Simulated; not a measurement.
The input (input.yaml):

```yaml
crystal:
  periodic: [false, false, false]
  atoms:
    - { symbol: F, position_ang: [0.116095, -2.302174, 0.233411] }
    - { symbol: B, position_ang: [0.287765, -1.034146, 0.53934] }
    - { symbol: Si, position_ang: [-0.41501, 0.641719, 0.070033] }
    - { symbol: H, position_ang: [-1.338497, 1.122072, -1.040346] }
    - { symbol: H, position_ang: [0.974843, -0.214714, -0.430737] }
    - { symbol: H, position_ang: [0.374804, 1.787233, 0.628308] }
magnetization:
  spin_polarized: true
  initial_magnetization: 1
basis:
  gaussian: { orbitals: def2-SVP }
hamiltonian:
  xc: lda
phonons: {}
```

Launched with:

```bash
$ dft run input.yaml --threads 1 --pin off --max-ram 2048MiB --backend cpu --events-out ev --progress --plain --runs-dir out
```

Hardware: 1 thread of AMD EPYC (Zen 3) (shared host).

Problem. Roughly how long does this run take, and how much memory?

Solution. 45 s, with a peak of 0.11 GiB, for 0 ionic steps.
